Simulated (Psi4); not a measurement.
**CH2AlN (SMILES N#[C][AlH2]), step by step**

We compute a structure relaxation (singlet CH2AlN, PBE0/def2-SVPD), then a single-point energy (doublet CH2AlN+, UPBE0/def2-SVPD), then a geometry optimisation (doublet CH2AlN+, UPBE0/def2-SVPD), then the energy (doublet CH2AlN−, UPBE0/def2-SVPD), then a geometry optimisation (doublet CH2AlN−, UPBE0/def2-SVPD) of CH2AlN. 

The results are computed with Psi4 1.11.

### 1 Starting point

CH2AlN: 5 atoms, total charge 0, spin state singlet. SMILES: `N#[C][AlH2]`. Geometry: relaxed at PBE0-D4/def2-TZVP. The run starts from this shape.

Bond lengths: N1–C2 1.154 Å, C2–Al3 1.938 Å, Al3–H4 1.573 Å, Al3–H5 1.572 Å. Angles: N1–C2–Al3 180.0°, C2–Al3–H4 117.0°, C2–Al3–H5 117.0°, H4–Al3–H5 126.1°.

### 2 A structure relaxation at PBE0/def2-SVPD (density fitting) (run 1)

Contents of input.dat:

```
memory 1600 mb

molecule molecule1 {
  0 1
  N      1.382300    -1.346000     1.394200
  C      0.714200    -0.698000     0.711800
  Al    -0.407200     0.390000    -0.434600
  H     -1.629700    -0.322900    -1.120200
  H     -0.009700     1.903200    -0.592600
  symmetry c1
}

set basis def2-SVPD

e_tot = optimize('pbe0')
```

Run with:

```
psi4 -n 1 input.dat output.dat
```

output.dat:

```text
[...]
  Running in c1 symmetry.
[...]
  Nuclear repulsion =   69.014155576228063
[...]
  Multiplicity = 1
[...]
  Nalpha       = 14
  Nbeta        = 14
[...]
    Number of basis functions: 80
[...]
   @DF-RKS iter   1:  -335.98699864323669   -6.81087e-01   5.22800e-03 DIIS/ADIIS
[...]
   @DF-RKS iter   7:  -336.08881613931334   -1.35287e-11   7.51438e-09 DIIS
[...]
    Orbital Energies [Eh]
    ---------------------
    Doubly Occupied:
       1A    -56.200469     2A    -14.406008     3A    -10.255491
       4A     -4.229483     5A     -2.767490     6A     -2.759848
       7A     -2.757726     8A     -0.922433     9A     -0.529623
      10A     -0.413793    11A     -0.373208    12A     -0.368521
      13A     -0.367178    14A     -0.339558
[...]
  @DF-RKS Final Energy:  -336.08881613931334
   => Energetics <=
    Nuclear Repulsion Energy =             68.7042796925551187
    One-Electron Energy =                -599.3123675866983149
    Two-Electron Energy =                 218.2619859396711490
    DFT Exchange-Correlation Energy =     -23.7427141848413257
    Empirical Dispersion Energy =           0.0000000000000000
    VV10 Nonlocal Energy =                  0.0000000000000000
    Total Energy =                       -336.0888161393133373
[...]
 Multipole Moments:
 ------------------------------------------------------------------------------------
     Multipole            Electronic (a.u.)      Nuclear  (a.u.)        Total (a.u.)
 ------------------------------------------------------------------------------------
 L = 1.  Multiply by 2.5417464519 to convert [e a0] to [Debye]
 Dipole X            :          0.6485417           -1.4313666           -0.7828249
 Dipole Y            :         -0.6291929            1.3885978            0.7594049
 Dipole Z            :          0.6635608           -1.4633451           -0.7997843
 Magnitude           :                                                    1.3524665
[...]
  -Total Gradient:
     Atom            X                  Y                   Z
    ------   -----------------  -----------------  -----------------
       1       -0.000050646391     0.000051546513    -0.000057516635
       2       -0.000039478330     0.000032214485    -0.000032519096
       3        0.000144595767    -0.000135896675     0.000150955935
       4       -0.000079174657    -0.000040412083    -0.000048835894
       5        0.000019367556     0.000097732953    -0.000017555493
[...]
    Final optimized geometry and variables:
    Molecular point group: c1
    Full point group: C1
    Geometry (in Angstrom), charge = 0, multiplicity = 1:
    N            1.109768855135    -1.076529482327     1.134065113521
    C            0.437581053521    -0.424569278886     0.447464846086
    AL          -0.688235042114     0.667657858298    -0.703408276376
    H           -1.913876165450    -0.046212241197    -1.391035419912
    H           -0.290383176179     2.184596442993    -0.862270738906
    Psi4 run time: 0:00:05.61
```

The script printed:

```text
Optimizer: Optimization complete!
```

Run time: 6.6 s. Hardware: 1 thread of Intel Xeon 6975P-C (Granite Rapids), shared host; peak memory 0.48 GiB.

After the run. Bond lengths: N1–C2 1.161 Å, C2–Al3 1.945 Å, Al3–H4 1.576 Å, Al3–H5 1.576 Å. Angles: N1–C2–Al3 180.0°, C2–Al3–H4 117.0°, C2–Al3–H5 117.0°, H4–Al3–H5 126.0°.

### 3 The doublet cation: the energy at UPBE0/def2-SVPD (density fitting) (run 2)

Contents of job.in:

```
memory 1600 MB

molecule {
  1 2
  N      1.387726    -1.351231     1.399742
  C      0.715539    -0.699271     0.713142
  Al    -0.410277     0.392956    -0.437731
  H     -1.635919    -0.320914    -1.125358
  H     -0.012426     1.909895    -0.596594
  units angstrom
  symmetry c1
}

set {
  reference uks
}

e_tot, wfn = energy('pbe0/def2-SVPD', return_wfn=True)
```

Run with:

```
psi4 -n 1 job.in job.out
```

job.out:

```text
[...]
  Running in c1 symmetry.
[...]
  Nuclear repulsion =   68.704296206528184
[...]
  Multiplicity = 2
[...]
  Nalpha       = 14
  Nbeta        = 13
[...]
    Number of basis functions: 80
[...]
   @DF-UKS iter   1:  -335.53160006175796   -2.39803e-01   5.37868e-03 ADIIS/DIIS
[...]
   @DF-UKS iter  12:  -335.66564697153024   -4.04644e-08   3.56052e-07 DIIS
[...]
   @S^2 Observed:                7.700034402E-01
[...]
    Orbital Energies [Eh]
    ---------------------
    Alpha Occupied:
       1A    -56.470627     2A    -14.665239     3A    -10.507245
       4A     -4.496720     5A     -3.033348     6A     -3.028315
       7A     -3.026029     8A     -1.183038     9A     -0.775081
      10A     -0.679349    11A     -0.641797    12A     -0.616392
      13A     -0.606836    14A     -0.606304
    Alpha Virtual:
      15A     -0.312825    16A     -0.249155    17A     -0.213968
      18A     -0.188843    19A     -0.183643    20A     -0.136541
      21A     -0.114733    22A     -0.076883    23A     -0.065809
      24A     -0.059689    25A     -0.046162    26A     -0.026413
[...]
  @DF-UKS Final Energy:  -335.66564697153024
   => Energetics <=
    Nuclear Repulsion Energy =             68.7042962065281841
    One-Electron Energy =                -592.1250535138528903
    Two-Electron Energy =                 211.2533495243422692
    DFT Exchange-Correlation Energy =     -23.4982391885478172
    Empirical Dispersion Energy =           0.0000000000000000
    VV10 Nonlocal Energy =                  0.0000000000000000
    Total Energy =                       -335.6656469715302364
[...]
 Multipole Moments:
 ------------------------------------------------------------------------------------
     Multipole            Electronic (a.u.)      Nuclear  (a.u.)        Total (a.u.)
 ------------------------------------------------------------------------------------
 L = 1.  Multiply by 2.5417464519 to convert [e a0] to [Debye]
 Dipole X            :          0.0106705           -1.4313680           -1.4206975
 Dipole Y            :         -0.0105552            1.3885982            1.3780430
 Dipole Z            :          0.0115073           -1.4633453           -1.4518380
 Magnitude           :                                                    2.4546318
[...]
```

Wall time 4.8 s (1 thread of Intel Xeon 6975P-C (Granite Rapids), shared host); peak memory 0.44 GiB.

### 4 The doublet cation: a structure relaxation at UPBE0/def2-SVPD (density fitting) (run 3)

Contents of input.in:

```
memory 1600 MB

molecule {
  1 2
  N      1.387726    -1.351231     1.399742
  C      0.715539    -0.699271     0.713142
  Al    -0.410277     0.392956    -0.437731
  H     -1.635919    -0.320914    -1.125358
  H     -0.012426     1.909895    -0.596594
  symmetry c1
}

set basis def2-SVPD
set reference uks
set geom_maxiter 50

e_tot = optimize('pbe0')
print_variables()
```

Run with:

```
psi4 -n 1 input.in input.out
```

input.out:

```text
Psi4 1.11 release

gradient() will perform analytic gradient computation.

   => Loading Basis Set <=

    Name: DEF2-SVPD
    Role: ORBITAL
    Keyword: BASIS

         ---------------------------------------------------------
                                   SCF
                              UKS Reference
                        1 Threads,   1525 MiB Core
         ---------------------------------------------------------

  ==> Geometry <==

    Molecular point group: c1
    Full point group: C1

    Geometry (in Angstrom), charge = 1, multiplicity = 2:

[... 144 lines left out ...]
                           Total Energy        Delta E     RMS |[F,P]|
[... 9 lines left out ...]
   @DF-UKS iter   8:  -335.66563434647276   -1.40770e-04   2.79087e-05 DIIS
[... 8 lines left out ...]
   @DF-UKS iter  17:  -335.66564697336463   -9.09495e-13   1.79864e-09 DIIS
[... 62 lines left out ...]
    Nuclear Repulsion Energy =             68.7042962065281841
[... 31 lines left out ...]
 Dipole Z            :          0.0114821           -1.4633453           -1.4518632
[... 235 lines left out ...]
   @DF-UKS iter   2:  -335.67734914495685    9.03242e-10   6.54959e-07 DIIS
[... 16 lines left out ...]
   @S   Expected:                5.000000000E-01
[... 54 lines left out ...]
    VV10 Nonlocal Energy =                  0.0000000000000000
[... 126 lines left out ...]
	  Convergence Criteria     1.00e-06 *    3.00e-04 *             o    1.20e-03 *             o
[... 13 lines left out ...]
    Structure for next step:
    Molecular point group: c1
    Full point group: C1

    Geometry (in Angstrom), charge = 1, multiplicity = 2:

    N            1.098309540688    -1.065609742869     1.122443512854
    C            0.424488310345    -0.411892440907     0.433975008381
    AL          -0.658693264910     0.639121894978    -0.673210815664
    H           -2.045653625916     0.330182271250    -1.599631447067
    H           -0.634386767165     2.269504441848    -1.140026754420

PsiException: Could not converge geometry optimization in 50 iterations.

psi4.driver.p4util.exceptions.OptimizationConvergenceError: Could not converge geometry optimization in 50 iterations.

Printing out the relevant lines from the Psithon --> Python processed input file:
    """)
    core.IO.set_default_namespace("")
    core.set_global_option("BASIS", "def2-SVPD")
    core.set_global_option("REFERENCE", "uks")
    core.set_global_option("GEOM_MAXITER", 50)
--> e_tot = optimize('pbe0')
    print_variables()

!-------------------------------------------------------------!
!                                                             !
!  Could not converge geometry optimization in 50 iterations. !
!                                                             !
!-------------------------------------------------------------!

    Psi4 run time: 0:02:38.13

[set-up sections that repeat, and orbital energies of the middle runs, are left out above]
```

It took 2.7 min on 1 thread of Intel Xeon 6975P-C (Granite Rapids), shared host; peak memory 0.48 GiB.

No converged result was reached.

### 5 The doublet anion: the energy at UPBE0/def2-SVPD (density fitting) (run 4)

Contents of calc.inp:

```
memory 1.6 GB

molecule mol {
  -1 2
  N      2.62242208    -2.55345652     2.64512903
  C      1.35217274    -1.32143068     1.34764307
  Al    -0.77531117     0.74257922    -0.82719171
  H     -3.09143887    -0.60643957    -2.12661841
  H     -0.02348174     3.60917848    -1.12739927
  units bohr
  symmetry c1
}

set basis def2-SVPD
set reference uks

energy_value = energy('pbe0')
```

Run with:

```
psi4 calc.inp calc.out -n 1
```

calc.out:

```text
[...]
  Running in c1 symmetry.
[...]
  Nuclear repulsion =   68.704296149619154
[...]
  Multiplicity = 2
[...]
  Nalpha       = 15
  Nbeta        = 14
[...]
    Number of basis functions: 80
[...]
   @DF-UKS iter   1:  -335.84306145331715   -5.51264e-01   7.73975e-03 ADIIS/DIIS
[...]
   @DF-UKS iter  10:  -336.12197806087983   -9.45242e-08   8.44579e-07 DIIS
[...]
   @S^2 Observed:                7.569063559E-01
[...]
    Orbital Energies [Eh]
    ---------------------
    Alpha Occupied:
       1A    -55.940946     2A    -14.198682     3A    -10.060008
       4A     -3.973377     5A     -2.509659     6A     -2.505158
       7A     -2.503587     8A     -0.726105     9A     -0.317784
      10A     -0.214001    11A     -0.179396    12A     -0.176932
      13A     -0.166454    14A     -0.130186    15A      0.033618
    Alpha Virtual:
      16A      0.143600    17A      0.178288    18A      0.182664
      19A      0.182917    20A      0.201419    21A      0.216921
      22A      0.258442    23A      0.265254    24A      0.276169
      25A      0.280424    26A      0.310336    27A      0.327944
[...]
  @DF-UKS Final Energy:  -336.12197806087983
   => Energetics <=
    Nuclear Repulsion Energy =             68.7042961496191538
    One-Electron Energy =                -605.5352361711336471
    Two-Electron Energy =                 224.6133087380920301
    DFT Exchange-Correlation Energy =     -23.9043467774573450
    Empirical Dispersion Energy =           0.0000000000000000
    VV10 Nonlocal Energy =                  0.0000000000000000
    Total Energy =                       -336.1219780608798260
[...]
 Multipole Moments:
 ------------------------------------------------------------------------------------
     Multipole            Electronic (a.u.)      Nuclear  (a.u.)        Total (a.u.)
 ------------------------------------------------------------------------------------
 L = 1.  Multiply by 2.5417464519 to convert [e a0] to [Debye]
 Dipole X            :          1.5177560           -1.4313680            0.0863881
 Dipole Y            :         -1.4723229            1.3885982           -0.0837248
 Dipole Z            :          1.5515329           -1.4633453            0.0881875
 Magnitude           :                                                    0.1491636
[...]
```

Run time: 4.8 s. Hardware: 1 thread of Intel Xeon 6975P-C (Granite Rapids), shared host; peak memory 0.44 GiB.

### 6 The doublet anion: a structure relaxation at UPBE0/def2-SVPD (density fitting) (run 5)

Contents of ch2aln.xyz:

```xyz
5
CH2AlN
N      1.387726    -1.351231     1.399742
C      0.715539    -0.699271     0.713142
Al    -0.410277     0.392956    -0.437731
H     -1.635919    -0.320914    -1.125358
H     -0.012426     1.909895    -0.596594
```

Contents of job.py:

```python
import psi4

psi4.set_memory(1600000000)
psi4.set_num_threads(1)
psi4.set_output_file('psi4.out', False)

with open('ch2aln.xyz') as f:
    atoms = ''.join(f.readlines()[2:])
molecule = psi4.geometry('-1 2\n' + atoms + 'symmetry c1')

psi4.set_options({
    'basis': 'def2-SVPD',
    'reference': 'uks',
    'geom_maxiter': 50,
})

E = psi4.optimize("PBE0", molecule=molecule)
print('E =', round(E, 9))
print(molecule.to_string(dtype='xyz', units='Angstrom'))
for k, v in sorted(psi4.core.scalar_variables().items()):
    print(f'{k:45s} {v:18.10f}')
```

Run with:

```
python job.py
```

psi4.out:

```text
Psi4 1.11 release

gradient() will perform analytic gradient computation.

   => Loading Basis Set <=

    Name: DEF2-SVPD
    Role: ORBITAL
    Keyword: BASIS

         ---------------------------------------------------------
                                   SCF
                              UKS Reference
                        1 Threads,   1525 MiB Core
         ---------------------------------------------------------

  ==> Geometry <==

    Molecular point group: c1
    Full point group: C1

    Geometry (in Angstrom), charge = -1, multiplicity = 2:

[... 151 lines left out ...]
   @DF-UKS iter   5:  -336.12121980313208   -2.44526e-02   3.39368e-04 ADIIS/DIIS
[... 7 lines left out ...]
   @DF-UKS iter  13:  -336.12197808116701   -3.18153e-10   2.40078e-08 DIIS
[... 51 lines left out ...]
    Final Occupation by Irrep:
[... 16 lines left out ...]
    Total Energy =                       -336.1219780811794635
[... 209 lines left out ...]
	   Step    Total Energy     Delta E     Max Force     RMS Force      Max Disp      RMS Disp
[... 81 lines left out ...]
   @DF-UKS iter   5:  -336.10850733856387   -7.10543e-12   1.05165e-08 DIIS
[... 51 lines left out ...]
    Final Occupation by Irrep:
[... 16 lines left out ...]
    Total Energy =                       -336.1085073385646638
[... 125 lines left out ...]
	  Convergence Criteria     1.00e-06 *    3.00e-04 *             o    1.20e-03 *             o
[... 4 lines left out ...]
Next Geometry in Ang
	Fragment 1 (Ang)

	    N   1.1578344369  -1.1229969956   1.1832298419
	    C   0.4780334260  -0.4636528903   0.4885081165
	   Al  -0.7225122124   0.7007547623  -0.7383218066
	    H  -2.1153996057  -0.0496136659  -1.5379937887
	    H  -0.3219972342   2.4141935616  -0.9537512182

    Structure for next step:
    Molecular point group: c1
    Full point group: C1

    Geometry (in Angstrom), charge = -1, multiplicity = 2:

    N            1.157858404555    -1.123020262899     1.183254365874
    C            0.478057393690    -0.463676157612     0.488532640476
    AL          -0.722488244692     0.700731494957    -0.738297282601
    H           -2.115375638068    -0.049636933210    -1.537969264693
    H           -0.321973266494     2.414170294278    -0.953726694153

PsiException: Could not converge geometry optimization in 50 iterations.

[set-up sections that repeat, and orbital energies of the middle runs, are left out above]
```

The script printed:

```text
psi4.driver.p4util.exceptions.OptimizationConvergenceError: Could not converge geometry optimization in 50 iterations.
```

Wall time 2.5 min (1 thread of Intel Xeon 6975P-C (Granite Rapids), shared host); peak memory 0.48 GiB.

No converged result was reached.

### 7 Results

```
                                                 quantity                      value
           run 1, PBE0/def2-SVPD: total energy at the end              -336.08882 Eh
                     run 1, PBE0/def2-SVPD: dipole moment                     3.44 D
                       run 1, PBE0/def2-SVPD: HOMO energy                   -9.24 eV
                       run 1, PBE0/def2-SVPD: LUMO energy                   -2.59 eV
                     run 1, PBE0/def2-SVPD: HOMO–LUMO gap                    6.65 eV
                      doublet cation, run 2: total energy              -335.66565 Eh
doublet cation, run 2: HOMO energy (highest over α and β)                  -15.73 eV
 doublet cation, run 2: LUMO energy (lowest over α and β)                  -13.77 eV
                              doublet cation, run 2: ⟨S²⟩                      0.770
                       doublet anion, run 4: total energy              -336.12198 Eh
 doublet anion, run 4: HOMO energy (highest over α and β)                    0.91 eV
  doublet anion, run 4: LUMO energy (lowest over α and β)                    3.58 eV
                               doublet anion, run 4: ⟨S²⟩                      0.757
                                    doublet cation, run 3  no result (not converged)
                                     doublet anion, run 5  no result (not converged)
```

**Reading.** The optimisation (run 1, PBE0/def2-SVPD) took 2 steps and changed the energy by -0.004 eV. The HOMO (doublet anion, run 4) lies at positive energy, 0.91 eV; only total energies tell whether the electron is bound. 2 of the 5 runs did not end normally.
